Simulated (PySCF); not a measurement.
Gas-phase XPS of `ClCC=C1CC1`, computed

C5H7Cl.
Z-matrix (Å and degrees, GFN2-xTB geometry), rows numbered from 1:
```
Cl
C   1  1.8023
C   2  1.4891  1  109.93
C   3  1.3119  2  122.87  1  -108.78
C   4  1.4624  3  149.21  2  -179.09
C   4  1.4640  3  148.32  2    -2.44
H   2  1.0897  1  105.71  3   120.92
H   2  1.0891  1  106.57  3  -121.19
H   3  1.0819  2  116.26  1    68.92
H   5  1.0806  4  118.57  6   107.87
H   5  1.0809  4  118.54  6  -107.75
H   6  1.0810  4  118.74  5   107.52
H   6  1.0808  4  118.58  5  -107.69
```

Method: PySCF, delta-SCF UKS SCAN, pcX-2 on the ionised atom, pcseg-1 elsewhere, spin-free X2C. Binding energies are ΔSCF values: E(core-ionised, relaxed orbitals) − E(ground state) at a fixed geometry, referred to the vacuum level.

Problem. Give the core binding energies atom by atom.

Solution. 
| atom(s) | bonded to | level | binding energy (eV) | 2p1/2 (eV) | above the level's lowest (eV) | count |
| --- | --- | --- | --- | --- | --- | --- |
| Cl1 | C | Cl 2p3/2 | 205.41 | 207.07 | 0.00 | 1 |
| Cl1 | C | Cl 1s | 2828.00 | – | 0.00 | 1 |
| C2 | Cl, C and 2 H | C 1s | 292.15 | – | +1.64 | 1 |
| C3 | C (double bond), C and H | C 1s | 290.51 | – | 0.00 | 1 |
| C4 | C (double bond) and 2 C | C 1s | 290.60 | – | +0.09 | 1 |
| C5 | 2 C and 2 H | C 1s | 290.93 | – | +0.42 | 1 |
| C6 | 2 C and 2 H | C 1s | 290.94 | – | +0.43 | 1 |

The listed C 1s values span 1.64 eV, from C3 (bonded to C (double bond), C and H) to C2 (bonded to Cl, C and 2 H). The widest gap between neighbouring values is 1.21 eV, between 290.94 and 292.15 eV. The values 290.93 and 290.94 eV lie too close for their order to be trusted.

Problem. What is the longest wavelength that can ionise C 1s of C6 vertically?

Solution. λ = hc/E = 12398.42 eV Å / 290.94 eV = 42.615 Å.

Problem. What is the C 1s shift of C4 against C5?

Solution. 290.60 − 290.93 = -0.33 eV, or -32 kJ/mol.

The 2p values aren't plain energy differences: one relaxed spin-free 2p hole is combined with a matrix within the shell (ground-state 2p orbital-energy differences and spin–orbit coupling). 2p3/2, the mean of its two sublevels, lies a third of the splitting below the shell's mean and 2p1/2 two thirds above it; the statistical areas are 2:1. 2p1/2 minus 2p3/2 (ligand field included): Cl 1.65 eV. Geometry: GFN2-xTB, one conformer, isolated molecule.

The run took 77 s on Arm Neoverse V1, one thread, on a shared host, and the process peaked at 0.66 GiB of memory.
